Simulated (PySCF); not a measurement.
# Telling isomers of C$_{3}$H$_{4}$N$_{2}$O apart by NMR

- J couplings at B3LYP/pcJ-1 (spin–dipole term left out of most H,H and C,H couplings)
- shieldings: GIAO PBE0/pcSseg-1
- GFN2-xTB structure
- program: PySCF 2.14
- relativity neglected, averaged over atoms made equivalent by symmetry, fast rotation or ring inversion, one conformer, isolated molecule

Scale: ¹H, ¹³C against TMS (reference shieldings calculated alike). Multiplet labels drop J under 1 Hz and among equivalent protons, and merge close values. Unscaled 3J(H,H) run several per cent high. Acid and N–H amide carbonyl carbons lie up to 10 ppm further downfield in solution (hydrogen bonding). Shifts are as computed. Against solution values, carbons near 30 ppm lie about +3 ppm off and those near 130 ppm about +5 ppm. Of 1211 compounds with measured shifts, 218 miss one by over three times the rms of a fit or turn the order of signals round; such compounds aren't used in these exercises. Groups on amide-type nitrogens are kept apart (slow C–N rotation). OH and NH positions are gas-phase values without hydrogen bonding to other molecules.

(1) Tabulate the signals of `N#CCC(N)=O`, `Cc1ncno1` and their relative energies.

(2) What is the quickest way to tell N#CCC(N)=O from Cc1ncno1?

## Answers

(1) 
```tsv
SMILES	carbon types	δC	δH	E rel. (kcal/mol)
N#CCC(N)=O	2×C 1×CH2	163.0, 121.7, 24.9	5.99 (br, 1H), 4.79 (br, 1H), 3.07 (s, 2H)	0.0
Cc1ncno1	1×C 1×CH 1×CH3	183.8, 162.7, 14.6	8.32 (s, 1H), 2.79 (s, 3H)	24.8
```

Energies are electronic energies at PBE0/pcSseg-1 on these geometries, without zero-point or thermal terms, each for the one conformer computed, which needn't be the lowest.

(2) Both give the same number of carbon signals, but DEPT or the intensities differ. The first has a nitrile carbon (C) at 121.7 ppm, the second an aromatic CH between two ring heteroatoms at 162.7 ppm. Their most deshielded carbons lie at 163.0 and 183.8 ppm. In the proton spectra the most deshielded non-exchanging signals are 3.07 (s, 2H) and 8.32 (s, 1H).

Wall-clock times with 10 atoms in the input: PBE0/pcSseg-1 NMR shielding (2 runs), 6.9 to 8.9 s each; B3LYP/pcJ-1 indirect spin-spin coupling (2 runs), 16 to 23 s each. They ran on one thread (processor not recorded). The times give a sense of scale, and aren't a controlled comparison.
